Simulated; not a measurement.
**Structure relaxation of ZrTi2**

Method: DFT PBE, scalar-relativistic, plane waves, PAW. Cutoff 420 eV, Γ-centred k mesh, Gaussian smearing, no spin polarisation in the final step.

ZrTi2 was placed on the cadmium chloride structure type (R-3m, No. 166), with Zr in place of Cd, Ti in place of Cl, at a guessed volume.

```
Zr Ti
1.0
     1.78103    1.02828    5.37917
    -1.78103    1.02828    5.37917
     0.00000   -2.05656    5.37917
Zr Ti
1 2
Direct
  0.00000 0.00000 0.00000
  0.75000 0.75000 0.75000
  0.25000 0.25000 0.25000
```

Cell and atoms relax at zero pressure; the relaxation can't lower the symmetry of the start. After a coarse first stage the cell is made exact in the group found at 0.06 Å.

Energies over the elements count from the elements' standard structures at the same level, with no empirical corrections.

Question: Which crystal results?

Answer: It keeps R-3m (No. 166), but not the shape of the type it started on. Conventional cell: a = 3.053 Å, c = 21.713 Å. Zr is coordinated by 6 Zr at 3.05 Å and 6 Ti at 3.06 Å; Ti has 3 Ti at 2.84 Å, 6 Ti at 3.05 Å and 3 Zr at 3.06 Å.

```cif
data_structure
_symmetry_space_group_name_H-M 'R-3m:H'
_symmetry_Int_Tables_number 166
_cell_length_a 3.0530
_cell_length_b 3.0530
_cell_length_c 21.7135
_cell_angle_alpha 90.000
_cell_angle_beta 90.000
_cell_angle_gamma 120.000
_cell_volume 175.27
loop_
_atom_site_label
_atom_site_type_symbol
_atom_site_symmetry_multiplicity
_atom_site_Wyckoff_symbol
_atom_site_fract_x
_atom_site_fract_y
_atom_site_fract_z
_atom_site_occupancy
Zr1 Zr 3 a 0.00000 0.00000 0.00000 1
Ti1 Ti 6 c 0.00000 0.00000 0.78214 1
```

Question: What are its volume, energy, density and gap?

Answer: The volume per atom is 19.47 Å³, the density is 5.31 g/cm³ and the energy over the elements is 0.08 eV/atom. The gap on the 18×18×18 mesh is 0 eV (a metal).

The final run used a 18×18×18 mesh on its 3-atom cell and 0.10 eV smearing. For metals, differences of a few meV/atom aren't resolved. Symmetry constrained the relaxation, so the result can be a saddle point.

Cost: 3 runs of about 5.7 core-minutes in all, on Intel Xeon Platinum 8259CL (Skylake/Cascade Lake) (shared hosts).